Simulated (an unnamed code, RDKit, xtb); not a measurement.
System: OF2, charge 0, multiplicity 1. SMILES: O(F)F

Atoms: F1, O2, F3. Bonds: F1-O2, O2-F3.

Optimised bond lengths (Å) and angles (degrees) at several levels: MMFF94 with RDKit; GFN1-xTB with xtb; r2SCAN/def2-TZVP with the unnamed code; B3LYP-D3(BJ)/def2-TZVP with the unnamed code; PBE0/def2-TZVP with the unnamed code; wB97X-V/def2-TZVP with the unnamed code; MP2/def2-TZVP with the unnamed code.

```json
[
 {"coordinate": "F1-O2", "MMFF94": "1.416", "GFN1-xTB": "1.367", "r2SCAN/def2-TZVP": "1.405", "B3LYP-D3(BJ)/def2-TZVP": "1.402", "PBE0/def2-TZVP": "(withheld)", "wB97X-V/def2-TZVP": "1.384", "MP2/def2-TZVP": "1.401"},
 {"coordinate": "O2-F3", "MMFF94": "1.416", "GFN1-xTB": "1.367", "r2SCAN/def2-TZVP": "1.405", "B3LYP-D3(BJ)/def2-TZVP": "1.402", "PBE0/def2-TZVP": "(withheld)", "wB97X-V/def2-TZVP": "1.384", "MP2/def2-TZVP": "1.401"},
 {"coordinate": "F1-O2-F3", "MMFF94": "110.4", "GFN1-xTB": "105.3", "r2SCAN/def2-TZVP": "103.9", "B3LYP-D3(BJ)/def2-TZVP": "104.0", "PBE0/def2-TZVP": "103.9", "wB97X-V/def2-TZVP": "103.6", "MP2/def2-TZVP": "103.1"}
]
```

### Question
Some entries are withheld; supply them.

### Answer

- F1-O2, PBE0/def2-TZVP: 1.381
- O2-F3, PBE0/def2-TZVP: 1.381
